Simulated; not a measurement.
A geometry relaxed with B3LYP-D3(BJ)/def2-SVP run with an electronic-structure code, charge 0, multiplicity 1:

```xyz
3

S     -0.0188     0.6253     0.0000
H      0.9822    -0.2834     0.0000
H     -0.9634    -0.3418     0.0000
```

Write the SMILES and the bond lengths and angles.

`S`
Bonded distances (Å): S1–H2 1.352, S1–H3 1.352. Bond angles (°): H2–S1–H3 92.1.
